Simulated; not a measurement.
The same path of AlH₇SSi (10 atoms, charge 0, multiplicity 1) was run 3 times with different band settings. Lost on the way: Al1–Si2, H5–S6. Made: Si2–H5.

All numbers below come from an electronic-structure code, RKS revPBE-D4/def2-SVP.

Relaxed end points:

```xyz
10
Properties=species:S:1:pos:R:3
Al -0.209 -1.381 -0.131
Si 1.423 0.460 -0.359
H -0.952 -1.921 -1.452
H -0.186 -2.280 1.203
H -1.888 1.192 -0.292
S -2.105 0.219 0.639
H 0.891 1.516 -1.313
H 1.592 1.189 0.962
H 2.814 0.117 -0.838
H -1.379 0.888 1.582
```

```xyz
10
Properties=species:S:1:pos:R:3
Al -0.955 -1.130 0.130
Si 1.443 0.902 -0.571
H -0.937 -1.738 -1.345
H 0.198 -1.391 1.212
H -0.064 0.678 -0.464
S -2.877 -0.236 0.795
H 1.629 1.998 -1.579
H 1.936 1.307 0.784
H 2.072 -0.377 -1.032
H -2.446 -0.013 2.069
```

Common settings: movable images 7; climbing image yes; spring 5.0 eV/Å²; start path through a guess of the saddle point; iteration limit 60; end points relaxed.

| run | optimiser | force threshold |
| --- | --- | --- |
| 1 | quadratic models (default) | 0.03 eV/Å |
| 2 | fire | 0.03 eV/Å |
| 3 | quadratic models (default) | 0.5 eV/Å |

Problem. What does each run give, and how far can it be trusted?

Solution. Run 1: converged after 12 iterations, highest image 0.530 eV above the first end. A vibrational analysis at the climbing image gives one clearly imaginary mode, 691i cm⁻¹: a first-order saddle point.
Run 2: converged after 54 iterations, highest image 0.543 eV above the first end. The order of the stationary point at the top wasn't checked.
Run 3: converged after 4 iterations, highest image 0.551 eV above the first end. The threshold of 0.5 eV/Å is loose, so the images may lie well off the minimum-energy path. The order of the stationary point at the top wasn't checked.
The orbitals stay closed-shell, which can raise the energy where a bond breaks towards radicals; this wasn't checked here.

Wall time of the runs: revPBE-D4/def2-SVP relaxation (2 runs, 10 atoms), 24 s each; revPBE-D4/def2-SVP vibrational analysis, 54 s; revPBE-D4/def2-SVP path search (3 runs, 10 atoms), 49 s to 8.1 min each. They ran on 2 threads of Arm Neoverse V1. Launch command: `dft run input.yaml --threads 2 --pin off --max-ram 3072MiB --backend cpu --events-out ev --progress --plain --runs-dir out`. The times give a sense of scale, and aren't a controlled comparison. The hosts were shared, so the times are rough. The program was a development build.
